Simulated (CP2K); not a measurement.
# GFN1-xTB run of CH2AlN (SMILES N#[C][AlH2])

Aim: the vertical ionisation energy of CH2AlN at GFN1-xTB, from 2 runs. 

The results are computed with CP2K 2026.2.

5 further runs of the same task are left out: 4 that didn't finish, 1 set aside as unsound or not needed. Runs told in other sessions of the task aren't counted.

## Step 1: The structure to begin with

CH2AlN: 5 atoms, total charge 0, spin state singlet. SMILES: `N#[C][AlH2]`. The coordinates come from a PBE0-D4/def2-TZVP relaxation.

Bond lengths: N1–C2 1.154 Å, C2–Al3 1.938 Å, Al3–H4 1.573 Å, Al3–H5 1.572 Å. Angles: N1–C2–Al3 180.0°, C2–Al3–H4 117.0°, C2–Al3–H5 117.0°, H4–Al3–H5 126.1°.

## Step 2: The energy at GFN1-xTB

Contents of molecule.inp:

```
&GLOBAL
  PROJECT_NAME molecule
  RUN_TYPE ENERGY
  PRINT_LEVEL MEDIUM
&END

&FORCE_EVAL
  METHOD Quickstep
  &DFT
    CHARGE 0
    MULTIPLICITY 1
    &QS
      METHOD XTB
      EPS_DEFAULT 1.0E-10
      &XTB
        GFN_TYPE 1
        CHECK_ATOMIC_CHARGES F
      &END
    &END
    &POISSON
      PERIODIC NONE
      POISSON_SOLVER ANALYTIC
    &END
    &SCF
      SCF_GUESS ATOMIC
      EPS_SCF 1.0E-06
      MAX_SCF 30
      &OT ON
        MINIMIZER CG
        PRECONDITIONER FULL_ALL
      &END
      &OUTER_SCF
        EPS_SCF 1.0E-06
        MAX_SCF 8
      &END
    &END
    &PRINT
      &MOMENTS
        PERIODIC F
        REFERENCE COM
        MAX_MOMENT 1
      &END
      &MO_CUBES
        NLUMO 3
        NHOMO -1
        WRITE_CUBE F
      &END
      &HIRSHFELD OFF
      &END
    &END
  &END
  &SUBSYS
    &CELL
      ABC [angstrom] 15 15.2 14.5
      PERIODIC NONE
    &END
    &COORD
      N      1.382300    -1.346000     1.394200
      C      0.714200    -0.698000     0.711800
      Al    -0.407200     0.390000    -0.434600
      H     -1.629700    -0.322900    -1.120200
      H     -0.009700     1.903200    -0.592600
    &END
    &TOPOLOGY
      &CENTER_COORDINATES
      &END
    &END
  &END
&END
```

Started as:

```console
OMP_NUM_THREADS=1 cp2k.psmp -i molecule.inp > molecule.out 2>&1
```

Output:

```text
CP2K| version string:                                       CP2K version 2026.2
[...]
 GLOBAL| Method name                                                        CP2K
[...]
 GLOBAL| Run type                                                         ENERGY
[...]
                             - Atoms:                                          5
[...]
                             - Spherical basis functions:                     21
[...]
 Number of electrons:                                                         14
[...]
     1 OT CG       0.15E+00    0.0     0.18200099        -7.5054986852 -7.51E+00
[...]
    13 OT CG       0.12E+00    0.0     0.00000073        -7.6122745493 -3.47E-11
  *** SCF run converged in    13 steps ***
[...]
 TB_DIPOLE| Moment [Debye]         -1.29599786       1.25737395      -1.32410282
 TB_DIPOLE| Derivative [a.u.]       0.00000000       0.00000000       0.00000000
[...]
 ENERGY| Total FORCE_EVAL ( QS ) energy [hartree]             -7.612274549285160
[...]
```

Run time: 0.92 s. Hardware: 1 thread of Intel Xeon 6975P-C (Granite Rapids), shared host; peak memory 0.2 GiB.

## Step 3: The doublet cation at the same level

Contents of calc.inp:

```
&GLOBAL
  PROJECT_NAME calc
  RUN_TYPE ENERGY
  PRINT_LEVEL MEDIUM
&END GLOBAL
&FORCE_EVAL
  METHOD QUICKSTEP
  &DFT
    CHARGE 1
    MULTIPLICITY 2
    UKS T
    &QS
      METHOD XTB
      EPS_DEFAULT 1.0E-10
      &XTB
        GFN_TYPE 1
        CHECK_ATOMIC_CHARGES F
      &END XTB
    &END QS
    &POISSON
      PERIODIC NONE
      POISSON_SOLVER ANALYTIC
    &END POISSON
    &SCF
      SCF_GUESS ATOMIC
      EPS_SCF 1.0E-06
      MAX_SCF 30
      &OT ON
        MINIMIZER CG
        PRECONDITIONER FULL_ALL
      &END OT
      &OUTER_SCF
        EPS_SCF 1.0E-06
        MAX_SCF 8
      &END OUTER_SCF
    &END SCF
    &PRINT
      &MOMENTS
        PERIODIC F
        REFERENCE COM
        MAX_MOMENT 1
      &END MOMENTS
      &MO_CUBES
        NLUMO 3
        NHOMO -1
        WRITE_CUBE F
      &END MO_CUBES
      &HIRSHFELD OFF
      &END HIRSHFELD
    &END PRINT
  &END DFT
  &SUBSYS
    &CELL
      ABC [angstrom] 15 15.2 14.5
      PERIODIC NONE
    &END CELL
    &COORD
      N      1.382300    -1.346000     1.394200
      C      0.714200    -0.698000     0.711800
      Al    -0.407200     0.390000    -0.434600
      H     -1.629700    -0.322900    -1.120200
      H     -0.009700     1.903200    -0.592600
    &END COORD
    &TOPOLOGY
      &CENTER_COORDINATES
      &END CENTER_COORDINATES
    &END TOPOLOGY
  &END SUBSYS
&END FORCE_EVAL
```

Started as:

```console
OMP_NUM_THREADS=1 cp2k.psmp calc.inp > calc.out
```

Output:

```text
CP2K| version string:                                       CP2K version 2026.2
[...]
 GLOBAL| Method name                                                        CP2K
[...]
 GLOBAL| Run type                                                         ENERGY
[...]
                             - Atoms:                                          5
[...]
                             - Spherical basis functions:                     21
[...]
 Number of electrons:                                                          7
[...]
     1 OT CG       0.15E+00    0.0     0.15795475        -6.8436631896 -6.84E+00
[...]
    20 OT CG       0.38E+00    0.0     0.00000066        -7.0277386239 -1.12E-10
  *** SCF run converged in    20 steps ***
[...]
 TB_DIPOLE| Moment [Debye]         -1.86617253       1.80584167      -1.90582487
 TB_DIPOLE| Derivative [a.u.]       0.00000000       0.00000000       0.00000000
[...]
 ENERGY| Total FORCE_EVAL ( QS ) energy [hartree]             -7.027738623946638
[...]
```

Wall time 1.1 s (1 thread of Intel Xeon 6975P-C (Granite Rapids), shared host); peak memory 0.2 GiB.

## Step 4: What came out

Level: GFN1-xTB.

```
                                                 quantity         value
                             singlet CH2AlN: total energy   -7.61227 Eh
singlet CH2AlN: dipole moment (from atomic charges alone)        2.24 D
                              singlet CH2AlN: HOMO energy     -12.40 eV
                        singlet CH2AlN: dispersion energy  -2.66 kJ/mol
                             doublet cation: total energy   -7.02774 Eh
       doublet cation: HOMO energy (highest over α and β)     -18.93 eV
                        doublet cation: dispersion energy  -2.66 kJ/mol
       vertical ionisation energy (to the doublet cation)     15.906 eV
```

What this shows: The vertical ionisation energy comes to 15.91 eV (367 kcal/mol). xTB total energies overstate such differences by several eV unless an empirical shift is taken off; none is applied here. The dipole (singlet CH2AlN) comes from point charges on the atoms alone, without atomic dipoles, so it is partial.
